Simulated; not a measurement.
System: cubic perovskite KNbO3 (cubic high-temperature phase). Method: PBE (plane waves, PAW).

Run with plane-wave cutoff 520 eV, 8×8×8 k mesh, Fermi–Dirac smearing 0.01 eV, no spin polarisation, scalar-relativistic PAW data made under PBE.

Response to compression and expansion:

```csv
V (Å³/atom),P (GPa),direct gap at Γ (eV),smallest gap on the k mesh (eV)
12.272,12.48,2.290,1.655
12.533,7.86,2.256,1.613
12.795,3.71,2.221,1.571
13.056,0.00,2.184,1.530
13.317,-3.33,2.145,1.490
13.578,-6.30,2.106,1.450
13.839,-8.97,2.065,1.410
```

The fundamental gap (1.53 eV at the equilibrium volume, with added k points) lies elsewhere than Γ–Γ.

Note: the relaxation could not lower the start's symmetry, so the cell can be a saddle point above a distorted one.

Spin–orbit coupling is not included.
